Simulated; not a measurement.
# One elementary step

Start structure (CH8OSi, closed shell), relaxed at PBE0-D4/def2-TZVP:

Si1  (-1.427, 0.350, 1.012)
O2  (-0.013, 0.990, 1.570)
H3  (-1.356, -1.133, 0.904)
H4  (-2.567, 0.689, 1.909)
H5  (-1.644, 0.944, -0.326)
H6  (1.433, 0.121, -0.621)
C7  (1.347, -0.514, -1.503)
H8  (0.276, 0.733, 2.446)
H9  (0.889, -1.464, -1.225)
H10  (0.726, -0.017, -2.248)
H11  (2.337, -0.698, -1.920)
(Å)

The step: SiH₄O ([OH][SiH3]) + CH₄ → CH₆Si ([CH3][SiH3]) + H₂O; bonds formed: Si1–C7, O2–H6; bonds broken: Si1–O2, H6–C7. Program: an electronic-structure code. Basis: def2-TZVPP and def2-QZVPP. Cores are frozen in the correlated methods. Extrapolation: Hartree–Fock as exp(−7.88 √X), correlation as X^−2.97. Energies below are by CCSD(T) at an estimated basis limit (MP2 extrapolated from triple and quadruple zeta, plus CCSD(T) − MP2 in triple zeta).

Q: What are the electronic barrier and the energy of the step, from the start structure to the end structure? (An estimate is asked for; the value comes from the calculation.)

A: Computed: Barrier 295.8 kJ/mol; step energy 84.7 kJ/mol (uphill); reverse barrier, their difference, 211.1 kJ/mol. Barrier and step energy count from the start structure, the reverse barrier from the end structure.

The saddle point: One imaginary mode of 1311i cm⁻¹.
```json
{"pair": "Si1–C7", "start (Å)": "3.84", "saddle (Å)": "2.20", "end (Å)": "1.87"}
{"pair": "O2–H6", "start (Å)": "2.77", "saddle (Å)": "1.17", "end (Å)": "0.96"}
{"pair": "Si1–O2", "start (Å)": "1.65", "saddle (Å)": "1.89", "end (Å)": "3.37"}
{"pair": "H6–C7", "start (Å)": "1.09", "saddle (Å)": "1.43", "end (Å)": "3.71"}
```

Zero-point energy (harmonic, PBE0-D4): ZPE is 220.8 kJ/mol at the start and 214.9 kJ/mol at the saddle, so the barrier goes from 295.8 to 289.8 kJ/mol.

The T1 diagnostic stays at or below 0.012.

Labels in which every atom is bracketed show which atoms are joined, not bond orders.

For scale, one of the runs: CCSD(T)/def2-TZVPP, 216 basis functions, launched by `dft run in.yaml --threads 4 --pin off --events-out ev --progress --plain --max-ram 9574MiB`. The run took 43 s on 4 CPU threads of an Arm Neoverse V2 (shared host), with 3.2 GiB of host memory at its peak.
